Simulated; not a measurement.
`C=C=C(C)C`. The species carries charge 0 and has multiplicity 1. The structure was optimised at the PBE0-D4/def2-TZVP level.

```xyz
13

C    -1.279    1.026    1.752
C    -0.586    0.470    0.802
C     0.109   -0.088   -0.150
C     0.186    0.513   -1.523
C     0.871   -1.362    0.076
H    -0.837    1.759    2.421
H    -2.325    0.779    1.909
H     1.225    0.738   -1.785
H    -0.396    1.432   -1.593
H    -0.187   -0.193   -2.272
H     1.937   -1.210   -0.123
H     0.525   -2.142   -0.610
H     0.757   -1.723    1.098
```

(1) What is the dipole moment at r2SCAN/def2-TZVPP? (Estimate.)

(2) And with PBE, B3LYP, ωB97M-V? (Best estimate.)

(3) Give the Mulliken charges with r2SCAN, B3LYP, PBE in def2-TZVPP. (Estimate.)

Results:

(1) Computed: 0.67 D, with components (0.36, -0.29, -0.49) D in this frame, pointing from negative to positive charge.

(2) The calculation gave: PBE 0.64 D, B3LYP 0.63 D, ωB97M-V 0.60 D.

(3) Computed: 
| atom | r2SCAN | B3LYP | PBE |
| --- | --- | --- | --- |
| C1 | -0.21 | -0.25 | -0.22 |
| C2 | 0.14 | 0.10 | 0.10 |
| C3 | -0.16 | -0.13 | -0.13 |
| C4 | -0.13 | -0.23 | -0.23 |
| C5 | -0.13 | -0.23 | -0.23 |
| H6 | 0.10 | 0.11 | 0.11 |
| H7 | 0.10 | 0.11 | 0.11 |
| H8 | 0.05 | 0.08 | 0.08 |
| H9 | 0.05 | 0.09 | 0.09 |
| H10 | 0.05 | 0.08 | 0.08 |
| H11 | 0.05 | 0.08 | 0.08 |
| H12 | 0.05 | 0.08 | 0.08 |
| H13 | 0.05 | 0.09 | 0.09 |

B3LYP here is the variant with VWN-RPA as its local correlation; programs differ in this.

Wall times of runs on this molecule (13 atoms): PBE0-D4/def2-TZVPP single point, 2.9 s; B97M-V/def2-TZVPP single point, 9.5 s; wB97M-V/def2-TZVPP single point, 12 s; PBE0-D4/def2-TZVP relaxation, 21 s; PBE0-D4/def2-TZVP vibrational analysis, 2.8 min. They ran on 4 threads of Arm Neoverse V1. The hosts were shared, so the times are rough. The program was a development build.
